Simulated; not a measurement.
## Al₃Ag: from a trial structure to a relaxed crystal

All numbers below come from DFT PBE, scalar-relativistic, plane waves, PAW. Cutoff 420 eV, Γ-centred k mesh, Gaussian smearing, no spin polarisation in the final step.

The start puts Al₃Ag on the Li3N structure type (P6/mmm, No. 191), with Ag in place of N, Al in place of Li, at a guessed volume.

```
Al Ag
1.0
     4.23922    0.00000    0.00000
    -2.11961    3.67127    0.00000
     0.00000    0.00000    4.47406
Al Ag
3 1
Direct
  0.00000 0.00000 0.50000
  0.33333 0.66667 0.00000
  0.66667 0.33333 0.00000
  0.00000 0.00000 0.00000
```

Steps on the 6×6×4 mesh (4 atoms). 7 of 7 steps are shown, and the free energy counts from the last. Trial steps that were taken back and renewals of the plane-wave basis can be among the rows.

| step | ΔF (meV/atom) | V (Å³/atom) | P (GPa) |
| --- | --- | --- | --- |
| 1 | 439.2 | 17.41 | 30.35 |
| 2 | 129.3 | 19.84 | 12.36 |
| 3 | 25.5 | 21.98 | 3.73 |
| 4 | 8.4 | 23.60 | -0.04 |
| 5 | 0.3 | 23.60 | 0.39 |
| 6 | 0.0 | 23.80 | 0.05 |
| 7 | 0.0 | 23.80 | 0.04 |

A final relaxation ran on a 12×12×10 mesh. The relaxed crystal, P6/mmm (No. 191):

```cif
data_structure
_symmetry_space_group_name_H-M 'P6/mmm'
_symmetry_Int_Tables_number 191
_cell_length_a 4.6496
_cell_length_b 4.6496
_cell_length_c 5.0611
_cell_angle_alpha 90.000
_cell_angle_beta 90.000
_cell_angle_gamma 120.000
_cell_volume 94.75
loop_
_atom_site_label
_atom_site_type_symbol
_atom_site_symmetry_multiplicity
_atom_site_Wyckoff_symbol
_atom_site_fract_x
_atom_site_fract_y
_atom_site_fract_z
_atom_site_occupancy
Al1 Al 1 b 0.00000 0.00000 0.50000 1
Al2 Al 2 c 0.33333 0.66667 0.00000 1
Ag1 Ag 1 a 0.00000 0.00000 0.00000 1
```

| Quantity | Value |
| --- | --- |
| Volume per atom | 23.69 Å³ |
| Density | 3.31 g/cm³ |
| Energy over the elements | 0.48 eV/atom |
| Gap on the 12×12×10 mesh | 0 eV (a metal) |

The zero of energy is the elements' standard structures at the same level; no fitted shifts are applied.

The final run used a 12×12×10 mesh on its 4-atom cell and 0.10 eV smearing. For metals, differences of a few meV/atom aren't resolved.

Symmetry constrained the relaxation, so the result can be a saddle point.

Cost: 3 runs of about 1 core-minutes in all, on Arm Neoverse V2 (shared hosts).